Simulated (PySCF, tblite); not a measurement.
# PH₃S: changes of charge

Aim: compute the changes of charge of PH₃S (`[PH3]=S`).

Computed with tblite 0.8.0 and PySCF 2.14.0 and routines of our own; the level stands in each step. Atoms count from 0.

## 1. The starting structure

5 atoms, charge 0, multiplicity 1; geometry from: start built from the parent or by distance geometry.

## 2. Relaxing the molecule with GFN2-xTB

The job: settings as JSON, then the geometry in Å.

```
{"job": {"kind": "relax", "xc": "GFN2-xTB", "basis": "xTB"}, "charge": 0, "multiplicity": 1}
P     -0.054700    -0.006700    -0.027300
S      1.633600    -0.156900    -0.130000
H     -0.408900    -0.131700     1.341500
H     -0.397900     1.305700    -0.507200
H     -0.754800    -1.004700    -0.711300
```

Command:

```
OMP_NUM_THREADS=1 python redox_run.py task.json out
```

The driver reads the jobs from task.json and runs them one after another.

The log of the run:

```text
step      E/eV     max force
  0    -196.90371   16.304
  1    -197.76832    5.580
  2    -198.11349    4.060
  3    -198.15852    6.195
  4    -198.40730    1.212
  5    -198.46187    0.705
  6    -198.57390    1.411
  7    -198.60119    0.861
  8    -198.61774    0.149
  9    -198.61858    0.150
 10    -198.61930    0.064
 11    -198.61946    0.046
 12    -198.61961    0.055
 13    -198.61981    0.080
 14    -198.62000    0.065
 15    -198.62007    0.025
 16    -198.62008    0.005
```

Step by step:

| step | energy from step 0 (eV) | largest force (eV/Å) |
| --- | --- | --- |
| 0 | 0.0000 | 16.3044 |
| 1 | -0.8646 | 5.5803 |
| 2 | -1.2098 | 4.0598 |
| 3 | -1.2548 | 6.1954 |
| 4 | -1.5036 | 1.2119 |
| 5 | -1.5582 | 0.7051 |
| 6 | -1.6702 | 1.4114 |
| 7 | -1.6975 | 0.8611 |
| 8 | -1.7140 | 0.1486 |
| 9 | -1.7149 | 0.1501 |
| 10 | -1.7156 | 0.0638 |
| 11 | -1.7158 | 0.0461 |
| 12 | -1.7159 | 0.0546 |
| 13 | -1.7161 | 0.0797 |
| 14 | -1.7163 | 0.0649 |
| 15 | -1.7164 | 0.0245 |
| 16 | -1.7164 | 0.0055 |

Distances of close pairs at the start and the end, largest changes first:

| bond | before (Å) | after (Å) | change (Å) |
| --- | --- | --- | --- |
| P0–S1 | 1.698 | 1.914 | +0.216 |
| P0–H3 | 1.439 | 1.394 | -0.045 |
| P0–H2 | 1.419 | 1.394 | -0.025 |
| P0–H4 | 1.398 | 1.394 | -0.004 |

The next job starts from the end point, and lists it.

## 3. Vibrational analysis with GFN2-xTB

The job: settings as JSON, then the geometry in Å.

```
{"job": {"kind": "ir", "xc": "GFN2-xTB", "basis": "xTB"}, "charge": 0, "multiplicity": 1}
P      0.015903    -0.000809    -0.007625
S      1.910396    -0.214417    -0.174624
H     -0.546082    -0.073254     1.266269
H     -0.552041     1.196036    -0.441344
H     -0.810932    -0.901851    -0.677046
```

The log of the run:

```text
mode    cm-1     km/mol
  1     608.9      6.90
  2     609.4      6.94
  3     749.9      7.01
  4    1051.7     12.42
  5    1053.1     12.06
  6    1056.4    356.40
  7    2277.4    154.68
  8    2280.0     81.38
  9    2281.3     86.82
ZPE 71.585  H(298)-E 82.798  G(298)-E 9.014 kJ/mol  S 247.48 J/(mol K)
```

Which atoms move in the most intense modes:

| cm⁻¹ | km/mol | atoms |
| --- | --- | --- |
| 609 | 6.9 | H2 46 %, H4 26 %, H3 15 %, P0 11 % |
| 750 | 7.0 | S1 51 %, P0 40 % |
| 1052 | 12.4 | H2 47 %, H4 38 %, H3 13 % |
| 1053 | 12.1 | H3 49 %, H4 27 %, H2 22 % |
| 1056 | 356.4 | H3 32 %, H4 30 %, H2 26 %, P0 11 % |
| 2277 | 154.7 | H2 54 %, H4 34 %, H3 10 % |
| 2280 | 81.4 | H4 58 %, H2 38 % |
| 2281 | 86.8 | H3 87 % |

## 4. Optimising the geometry at PBE0-D3(BJ)/ma-def2-SVP

The job: settings as JSON, then the geometry in Å.

```
{"job": {"xc": "PBE0", "basis": "ma-def2-SVP", "d3": "d3bj", "grid": 1, "kind": "geom"}, "charge": 0, "multiplicity": 1}
P      0.015903    -0.000809    -0.007625
S      1.910396    -0.214417    -0.174624
H     -0.546082    -0.073254     1.266269
H     -0.552041     1.196036    -0.441344
H     -0.810932    -0.901851    -0.677046
```

The log of the run:

```text
step   0  E = -740.83872492  max force = 0.019342
step   1  E = -740.84034943  max force = 0.006565
step   2  E = -740.84041233  max force = 0.000791
step   3  E = -740.84041326  max force = 0.000026
optimisation converged
```

Wall time 2.7 s (1 thread of INTEL XEON PLATINUM 8581C at 2.30GHz, shared host).

Step by step:

| step | energy from step 0 (eV) | largest force component (eV/Å) |
| --- | --- | --- |
| 0 | 0.0000 | 0.9946 |
| 1 | -0.0442 | 0.3376 |
| 2 | -0.0459 | 0.0407 |
| 3 | -0.0459 | 0.0013 |

Close pairs (by a distance rule), those that changed most:

| bond | before (Å) | after (Å) | change (Å) |
| --- | --- | --- | --- |
| P0–S1 | 1.914 | 1.946 | +0.032 |
| P0–H3 | 1.394 | 1.423 | +0.029 |
| P0–H4 | 1.394 | 1.423 | +0.029 |
| P0–H2 | 1.394 | 1.423 | +0.029 |

The end geometry stands in the next job.

| at the end point | value |
| --- | --- |
| point group (found at 0.08 Å tolerance) | C3v |
| rotational constants (GHz, main isotopes) | 105.6, 7.234, 7.234 |
| dipole moment (D) | 4.16 |

## 5. Harmonic vibrations (PH₃S): PBE0-D3(BJ)/ma-def2-SVP

The job: settings as JSON, then the geometry in Å.

```
{"job": {"xc": "PBE0", "basis": "ma-def2-SVP", "d3": "d3bj", "grid": 2, "kind": "hessian"}, "charge": 0, "multiplicity": 1}
P      0.013806     0.000135    -0.007293
S      1.939228    -0.219087    -0.185519
H     -0.547358    -0.075295     1.298483
H     -0.560095     1.225067    -0.449804
H     -0.826889    -0.924204    -0.688811
```

The log of the run:

```text
coarse grid: 5112 points
cycle   1  E = -740.7236057819  dE =  1.379e-01  |g| = 3.394e-01  |ddm| = 2.057e+00
cycle   2  E = -740.6321873555  dE =  9.142e-02  |g| = 6.141e-01  |ddm| = 1.650e+00
cycle   3  E = -740.7685383014  dE = -1.364e-01  |g| = 1.788e-02  |ddm| = 1.083e+00
cycle   4  E = -740.7685825164  dE = -4.421e-05  |g| = 1.393e-02  |ddm| = 3.828e-02
cycle   5  E = -740.7686463738  dE = -6.386e-05  |g| = 6.594e-04  |ddm| = 1.733e-02
cycle   6  E = -740.7686464979  dE = -1.241e-07  |g| = 2.019e-04  |ddm| = 1.546e-03
final grid: 39792 points
cycle   7  E = -740.8404000027  dE = -6.245e-06  |g| = 2.954e-03  |ddm| = 2.218e-02
cycle   8  E = -740.8403998834  dE =  1.193e-07  |g| = 2.925e-03  |ddm| = 9.238e-03
cycle   9  E = -740.8404027241  dE = -2.841e-06  |g| = 5.062e-04  |ddm| = 5.292e-03
cycle  10  E = -740.8404028130  dE = -8.894e-08  |g| = 6.247e-05  |ddm| = 8.096e-04
cycle  11  E = -740.8404028143  dE = -1.281e-09  |g| = 9.918e-06  |ddm| = 8.500e-05
cycle  12  E = -740.8404028143  dE = -3.968e-11  |g| = 1.751e-06  |ddm| = 2.076e-05
converged SCF energy = -740.8404028143

mode    cm-1
  1     675.7
  2     717.2
  3     717.3
  4    1100.6
  5    1100.6
  6    1130.0
  7    2410.7
  8    2410.8
  9    2423.9
ZPE 75.883  H(298)-E 86.867  G(298)-E 13.264 kJ/mol  S 246.87 J/(mol K)
```

It took 14 s on 1 thread of INTEL XEON PLATINUM 8581C at 2.30GHz, shared host; peak memory 0.72 GiB.

Zero-point energy 75.88 kJ/mol (xTB gave 71.58).

## 6. Single point (PH₃S): B3LYP-D3(BJ)/ma-def2-TZVP

Geometry: PBE0-D3(BJ)/ma-def2-SVP.

The job: settings as JSON, then the geometry in Å.

```
{"job": {"kind": "sp", "xc": "B3LYP", "basis": "ma-def2-TZVP", "d3": "d3bj", "grid": 2}, "charge": 0, "multiplicity": 1}
P      0.013806     0.000135    -0.007293
S      1.939228    -0.219087    -0.185519
H     -0.547358    -0.075295     1.298483
H     -0.560095     1.225067    -0.449804
H     -0.826889    -0.924204    -0.688811
```

The log of the run:

```text
coarse grid: 5112 points
cycle   1  E = -741.3751734571  dE =  1.315e-01  |g| = 3.640e-01  |ddm| = 1.570e+00
cycle   2  E = -741.2568671904  dE =  1.183e-01  |g| = 7.050e-01  |ddm| = 1.358e+00
cycle   3  E = -741.4199901710  dE = -1.631e-01  |g| = 4.797e-02  |ddm| = 9.244e-01
cycle   4  E = -741.4203724744  dE = -3.823e-04  |g| = 3.012e-02  |ddm| = 6.396e-02
cycle   5  E = -741.4206363351  dE = -2.639e-04  |g| = 3.249e-03  |ddm| = 2.624e-02
cycle   6  E = -741.4206376165  dE = -1.281e-06  |g| = 5.662e-04  |ddm| = 2.800e-03
final grid: 39792 points
cycle   7  E = -741.4162355240  dE = -3.127e-06  |g| = 1.091e-03  |ddm| = 7.109e-03
cycle   8  E = -741.4162354515  dE =  7.246e-08  |g| = 8.894e-04  |ddm| = 1.379e-03
cycle   9  E = -741.4162356067  dE = -1.551e-07  |g| = 4.115e-04  |ddm| = 1.132e-03
cycle  10  E = -741.4162356550  dE = -4.835e-08  |g| = 4.697e-05  |ddm| = 4.428e-04
cycle  11  E = -741.4162356557  dE = -6.792e-10  |g| = 1.098e-05  |ddm| = 7.044e-05
converged SCF energy = -741.4162356557
```

Run time: 1.1 s. Hardware: 1 thread of INTEL XEON PLATINUM 8581C at 2.30GHz, shared host.

## 7. Single point (PH₃S+ (doublet)): B3LYP-D3(BJ)/ma-def2-TZVP

Geometry: PBE0-D3(BJ)/ma-def2-SVP, that of another charge or spin state.

The job: settings as JSON, then the geometry in Å.

```
{"job": {"kind": "sp", "xc": "B3LYP", "basis": "ma-def2-TZVP", "d3": "d3bj", "grid": 2}, "charge": 1, "multiplicity": 2}
P      0.013806     0.000135    -0.007293
S      1.939228    -0.219087    -0.185519
H     -0.547358    -0.075295     1.298483
H     -0.560095     1.225067    -0.449804
H     -0.826889    -0.924204    -0.688811
```

The log of the run:

```text
final grid: 39792 points
cycle   1  E = -741.0240657181  dE =  1.952e-03  |g| = 2.859e-01  |ddm| = 6.101e-01
cycle   2  E = -741.0008401716  dE =  2.323e-02  |g| = 3.437e-01  |ddm| = 6.535e-01
cycle   3  E = -741.0734503733  dE = -7.261e-02  |g| = 4.031e-02  |ddm| = 3.928e-01
cycle   4  E = -741.0742793184  dE = -8.289e-04  |g| = 1.473e-02  |ddm| = 4.604e-02
cycle   5  E = -741.0744123781  dE = -1.331e-04  |g| = 1.251e-03  |ddm| = 1.375e-02
cycle   6  E = -741.0744140916  dE = -1.713e-06  |g| = 5.283e-04  |ddm| = 1.992e-03
cycle   7  E = -741.0744143391  dE = -2.475e-07  |g| = 1.548e-04  |ddm| = 6.023e-04
cycle   8  E = -741.0744143622  dE = -2.312e-08  |g| = 5.621e-05  |ddm| = 2.081e-04
cycle   9  E = -741.0744143660  dE = -3.738e-09  |g| = 1.897e-05  |ddm| = 8.684e-05
converged SCF energy = -741.0744143660
```

Wall time 1.9 s (1 thread of INTEL XEON PLATINUM 8581C at 2.30GHz, shared host).

## 8. Geometry optimisation with GFN2-xTB

This step treats PH3S+ (doublet), labelled `[PH3]=[S+]` (the label fixes atoms and charge, not where charge and spin sit).

The job: settings as JSON, then the geometry in Å.

```
{"job": {"kind": "relax", "xc": "GFN2-xTB", "basis": "xTB"}, "charge": 1, "multiplicity": 2}
P      0.030000    -0.006000    -0.012600
S      1.928500    -0.210400    -0.208500
H     -0.529900    -0.082900     1.301700
H     -0.562600     1.239700    -0.470400
H     -0.830100    -0.928000    -0.677500
```

The log of the run:

```text
step      E/eV     max force
  0    -184.73495    3.991
  1    -184.92254    0.982
  2    -184.93958    0.321
  3    -184.94509    0.369
  4    -184.95161    0.289
  5    -184.95758    0.237
  6    -184.95979    0.133
  7    -184.96057    0.092
  8    -184.96094    0.053
  9    -184.96101    0.024
 10    -184.96103    0.006
```

Relaxation path:

| step | energy from step 0 (eV) | largest force (eV/Å) |
| --- | --- | --- |
| 0 | 0.0000 | 3.9908 |
| 1 | -0.1876 | 0.9818 |
| 2 | -0.2046 | 0.3211 |
| 3 | -0.2101 | 0.3689 |
| 4 | -0.2167 | 0.2892 |
| 5 | -0.2226 | 0.2373 |
| 6 | -0.2248 | 0.1327 |
| 7 | -0.2256 | 0.0916 |
| 8 | -0.2260 | 0.0528 |
| 9 | -0.2261 | 0.0242 |
| 10 | -0.2261 | 0.0062 |

Distances of close pairs at the start and the end, largest changes first:

| bond | before (Å) | after (Å) | change (Å) |
| --- | --- | --- | --- |
| P0–S1 | 1.919 | 2.017 | +0.097 |
| P0–H3 | 1.453 | 1.385 | -0.069 |
| P0–H2 | 1.431 | 1.385 | -0.046 |
| P0–H4 | 1.425 | 1.385 | -0.041 |

The final coordinates are the input of the step that follows.

## 9. Harmonic vibrations with GFN2-xTB

The job: settings as JSON, then the geometry in Å.

```
{"job": {"kind": "ir", "xc": "GFN2-xTB", "basis": "xTB"}, "charge": 1, "multiplicity": 2}
P     -0.079473     0.011934    -0.004707
S      1.914478    -0.210288    -0.207390
H     -0.487187    -0.078760     1.315458
H     -0.519721     1.239483    -0.470230
H     -0.792162    -0.950049    -0.700445
```

The log of the run:

```text
mode    cm-1     km/mol
  1     544.6      0.93
  2     545.8      0.92
  3     573.5      2.65
  4     873.0    132.48
  5     953.4      1.17
  6     954.8      1.15
  7    2301.0      1.28
  8    2367.8      0.02
  9    2368.3      0.02
ZPE 68.679  H(298)-E 80.455  G(298)-E 3.845 kJ/mol  S 256.95 J/(mol K)
```

The strongest bands and the atoms that carry them (share of the mass-weighted mode):

| cm⁻¹ | km/mol | atoms |
| --- | --- | --- |
| 545 | 0.9 | H4 48 %, H2 28 %, H3 13 % |
| 546 | 0.9 | H3 47 %, H2 31 %, H4 11 % |
| 574 | 2.6 | S1 51 %, P0 45 % |
| 873 | 132.5 | H3 31 %, H2 31 %, H4 31 % |
| 953 | 1.2 | H3 50 %, H2 33 %, H4 15 % |
| 955 | 1.1 | H4 51 %, H2 32 %, H3 15 % |
| 2301 | 1.3 | H3 33 %, H4 33 %, H2 33 % |

## 10. Relaxing the molecule at PBE0-D3(BJ)/ma-def2-SVP

This step treats PH₃S+ (doublet), labelled `[PH3]=[S+]` (the label fixes atoms and charge, not where charge and spin sit).

The job: settings as JSON, then the geometry in Å.

```
{"job": {"xc": "PBE0", "basis": "ma-def2-SVP", "d3": "d3bj", "grid": 1, "kind": "geom"}, "charge": 1, "multiplicity": 2}
P     -0.079473     0.011934    -0.004707
S      1.914478    -0.210288    -0.207390
H     -0.487187    -0.078760     1.315458
H     -0.519721     1.239483    -0.470230
H     -0.792162    -0.950049    -0.700445
```

The log of the run:

```text
step   0  E = -740.50552995  max force = 0.015476
step   1  E = -740.50775493  max force = 0.003330
step   2  E = -740.50788943  max force = 0.001229
step   3  E = -740.50792796  max force = 0.000758
step   4  E = -740.50792995  max force = 0.000781
step   5  E = -740.50794245  max force = 0.000081
optimisation converged
```

It took 7.6 s on 1 thread of INTEL XEON PLATINUM 8581C at 2.30GHz, shared host.

Step by step:

| step | energy from step 0 (eV) | largest force component (eV/Å) |
| --- | --- | --- |
| 0 | 0.0000 | 0.7958 |
| 1 | -0.0605 | 0.1712 |
| 2 | -0.0642 | 0.0632 |
| 3 | -0.0653 | 0.0390 |
| 4 | -0.0653 | 0.0402 |
| 5 | -0.0656 | 0.0042 |

Close pairs (by a distance rule), those that changed most:

| bond | before (Å) | after (Å) | change (Å) |
| --- | --- | --- | --- |
| P0–S1 | 2.017 | 2.052 | +0.035 |
| P0–H3 | 1.385 | 1.416 | +0.032 |
| P0–H2 | 1.385 | 1.414 | +0.030 |
| P0–H4 | 1.385 | 1.414 | +0.030 |

The end geometry stands in the next job.

| at the end point | value |
| --- | --- |
| point group (found at 0.08 Å tolerance) | Cs |
| rotational constants (GHz, main isotopes) | 96.802, 6.662, 6.660 |
| ⟨S²⟩ | 0.754 |

## 11. Harmonic vibrations (PH₃S+ (doublet), [PH3]=[S+]): PBE0-D3(BJ)/ma-def2-SVP

The job: settings as JSON, then the geometry in Å.

```
{"job": {"xc": "PBE0", "basis": "ma-def2-SVP", "d3": "d3bj", "grid": 2, "kind": "hessian"}, "charge": 1, "multiplicity": 2}
P     -0.091893    -0.015580     0.010444
S      1.936308    -0.187578    -0.245816
H     -0.509925    -0.081804     1.359958
H     -0.452091     1.265096    -0.475803
H     -0.847170    -0.965436    -0.715982
```

The log of the run:

```text
coarse grid: 5112 points
cycle   1  E = -740.4008188418  dE =  3.633e-01  |g| = 1.998e-01  |ddm| = 1.463e+00
cycle   2  E = -740.4084400033  dE = -7.621e-03  |g| = 1.989e-01  |ddm| = 5.499e-01
cycle   3  E = -740.4354338042  dE = -2.699e-02  |g| = 3.112e-02  |ddm| = 3.145e-01
cycle   4  E = -740.4360420526  dE = -6.082e-04  |g| = 8.236e-03  |ddm| = 6.267e-02
cycle   5  E = -740.4360960992  dE = -5.405e-05  |g| = 2.411e-03  |ddm| = 1.697e-02
cycle   6  E = -740.4361018374  dE = -5.738e-06  |g| = 5.503e-04  |ddm| = 4.176e-03
final grid: 39792 points
cycle   7  E = -740.5079330668  dE = -7.642e-06  |g| = 1.914e-03  |ddm| = 1.522e-02
cycle   8  E = -740.5079340536  dE = -9.868e-07  |g| = 1.454e-03  |ddm| = 5.244e-03
cycle   9  E = -740.5079354885  dE = -1.435e-06  |g| = 1.656e-04  |ddm| = 2.414e-03
cycle  10  E = -740.5079355095  dE = -2.094e-08  |g| = 6.165e-05  |ddm| = 3.156e-04
cycle  11  E = -740.5079355151  dE = -5.598e-09  |g| = 2.423e-05  |ddm| = 1.523e-04
cycle  12  E = -740.5079355180  dE = -2.895e-09  |g| = 1.512e-05  |ddm| = 1.171e-04
cycle  13  E = -740.5079355209  dE = -2.888e-09  |g| = 1.426e-05  |ddm| = 1.305e-04
cycle  14  E = -740.5079355252  dE = -4.311e-09  |g| = 1.356e-05  |ddm| = 2.038e-04
cycle  15  E = -740.5079355403  dE = -1.509e-08  |g| = 1.120e-05  |ddm| = 8.113e-04
cycle  16  E = -740.5079355608  dE = -2.050e-08  |g| = 6.414e-06  |ddm| = 1.662e-03
cycle  17  E = -740.5079355672  dE = -6.476e-09  |g| = 1.360e-06  |ddm| = 1.434e-03
cycle  18  E = -740.5079355673  dE = -7.913e-11  |g| = 4.391e-07  |ddm| = 1.438e-04
converged SCF energy = -740.5079355673

mode    cm-1
  1     428.1
  2     540.8
  3     612.9
  4     997.7
  5    1023.8
  6    1086.8
  7    2467.6
  8    2503.6
  9    2508.4
ZPE 72.791  H(298)-E 84.621  G(298)-E 4.997 kJ/mol  S 267.06 J/(mol K)
```

Run time: 27 s. Hardware: 1 thread of INTEL XEON PLATINUM 8581C at 2.30GHz, shared host; peak memory 0.78 GiB.

Zero-point energy 72.79 kJ/mol (xTB gave 68.68).

## 12. Single point (PH₃S): B3LYP-D3(BJ)/ma-def2-TZVP

Geometry: PBE0-D3(BJ)/ma-def2-SVP, that of another charge or spin state.

The job: settings as JSON, then the geometry in Å.

```
{"job": {"kind": "sp", "xc": "B3LYP", "basis": "ma-def2-TZVP", "d3": "d3bj", "grid": 2}, "charge": 0, "multiplicity": 1}
P     -0.091893    -0.015580     0.010444
S      1.936308    -0.187578    -0.245816
H     -0.509925    -0.081804     1.359958
H     -0.452091     1.265096    -0.475803
H     -0.847170    -0.965436    -0.715982
```

The log of the run:

```text
coarse grid: 5112 points
cycle   1  E = -741.3455591550  dE =  6.833e-02  |g| = 4.208e-01  |ddm| = 1.542e+00
cycle   2  E = -741.1029410402  dE =  2.426e-01  |g| = 9.478e-01  |ddm| = 1.872e+00
cycle   3  E = -741.4103555861  dE = -3.074e-01  |g| = 4.575e-02  |ddm| = 1.371e+00
cycle   4  E = -741.4105685429  dE = -2.130e-04  |g| = 3.560e-02  |ddm| = 7.224e-02
cycle   5  E = -741.4109542273  dE = -3.857e-04  |g| = 3.862e-03  |ddm| = 3.163e-02
cycle   6  E = -741.4109565434  dE = -2.316e-06  |g| = 6.161e-04  |ddm| = 4.066e-03
final grid: 39792 points
cycle   7  E = -741.4062491534  dE = -3.134e-06  |g| = 1.088e-03  |ddm| = 6.235e-03
cycle   8  E = -741.4062490546  dE =  9.882e-08  |g| = 9.689e-04  |ddm| = 1.443e-03
cycle   9  E = -741.4062492519  dE = -1.973e-07  |g| = 3.985e-04  |ddm| = 1.201e-03
cycle  10  E = -741.4062492986  dE = -4.672e-08  |g| = 5.614e-05  |ddm| = 4.687e-04
cycle  11  E = -741.4062492996  dE = -1.002e-09  |g| = 1.071e-05  |ddm| = 8.064e-05
converged SCF energy = -741.4062492996
```

It took 1.1 s on 1 thread of INTEL XEON PLATINUM 8581C at 2.30GHz, shared host.

## 13. Single point (PH3S+ (doublet), [PH3]=[S+]): B3LYP-D3(BJ)/ma-def2-TZVP

Geometry: PBE0-D3(BJ)/ma-def2-SVP.

The job: settings as JSON, then the geometry in Å.

```
{"job": {"kind": "sp", "xc": "B3LYP", "basis": "ma-def2-TZVP", "d3": "d3bj", "grid": 2}, "charge": 1, "multiplicity": 2}
P     -0.091893    -0.015580     0.010444
S      1.936308    -0.187578    -0.245816
H     -0.509925    -0.081804     1.359958
H     -0.452091     1.265096    -0.475803
H     -0.847170    -0.965436    -0.715982
```

The log of the run:

```text
final grid: 39792 points
cycle   1  E = -741.0324975964  dE = -2.039e-03  |g| = 2.884e-01  |ddm| = 6.336e-01
cycle   2  E = -741.0053397332  dE =  2.716e-02  |g| = 3.536e-01  |ddm| = 6.840e-01
cycle   3  E = -741.0814651593  dE = -7.613e-02  |g| = 4.668e-02  |ddm| = 4.152e-01
cycle   4  E = -741.0826495072  dE = -1.184e-03  |g| = 1.227e-02  |ddm| = 4.991e-02
cycle   5  E = -741.0827401399  dE = -9.063e-05  |g| = 1.200e-03  |ddm| = 1.117e-02
cycle   6  E = -741.0827412579  dE = -1.118e-06  |g| = 4.634e-04  |ddm| = 1.625e-03
cycle   7  E = -741.0827414137  dE = -1.558e-07  |g| = 1.305e-04  |ddm| = 5.033e-04
cycle   8  E = -741.0827414286  dE = -1.489e-08  |g| = 5.223e-05  |ddm| = 1.791e-04
cycle   9  E = -741.0827414308  dE = -2.259e-09  |g| = 1.968e-05  |ddm| = 5.820e-05
converged SCF energy = -741.0827414308
```

It took 1.9 s on 1 thread of INTEL XEON PLATINUM 8581C at 2.30GHz, shared host.

## 14. Single point (PH₃S− (doublet)): B3LYP-D3(BJ)/ma-def2-TZVP

Geometry: PBE0-D3(BJ)/ma-def2-SVP, that of another charge or spin state.

The job: settings as JSON, then the geometry in Å.

```
{"job": {"kind": "sp", "xc": "B3LYP", "basis": "ma-def2-TZVP", "d3": "d3bj", "grid": 2}, "charge": -1, "multiplicity": 2}
P      0.013806     0.000135    -0.007293
S      1.939228    -0.219087    -0.185519
H     -0.547358    -0.075295     1.298483
H     -0.560095     1.225067    -0.449804
H     -0.826889    -0.924204    -0.688811
```

The log of the run:

```text
final grid: 39792 points
cycle   1  E = -741.3856641944  dE = -1.642e-03  |g| = 1.487e-01  |ddm| = 2.295e+00
cycle   2  E = -741.3714391080  dE =  1.423e-02  |g| = 2.174e-01  |ddm| = 1.015e+00
cycle   3  E = -741.4004613625  dE = -2.902e-02  |g| = 2.209e-02  |ddm| = 7.629e-01
cycle   4  E = -741.4006917038  dE = -2.303e-04  |g| = 7.404e-03  |ddm| = 9.144e-02
cycle   5  E = -741.4007330939  dE = -4.139e-05  |g| = 2.110e-03  |ddm| = 9.727e-02
cycle   6  E = -741.4007388828  dE = -5.789e-06  |g| = 5.646e-04  |ddm| = 5.376e-02
cycle   7  E = -741.4007398169  dE = -9.342e-07  |g| = 1.508e-04  |ddm| = 4.196e-02
cycle   8  E = -741.4007400174  dE = -2.004e-07  |g| = 8.759e-05  |ddm| = 2.438e-02
cycle   9  E = -741.4007400943  dE = -7.698e-08  |g| = 3.760e-05  |ddm| = 1.607e-02
cycle  10  E = -741.4007401208  dE = -2.649e-08  |g| = 1.020e-05  |ddm| = 1.389e-02
cycle  11  E = -741.4007401221  dE = -1.313e-09  |g| = 2.675e-06  |ddm| = 3.639e-03
converged SCF energy = -741.4007401221
```

It took 2.3 s on 1 thread of INTEL XEON PLATINUM 8581C at 2.30GHz, shared host.

(Continued in part 2 of 4.)

Hardware used for the timed runs behind this: one thread of Intel Xeon Platinum 8581C. The machines were shared with other jobs.
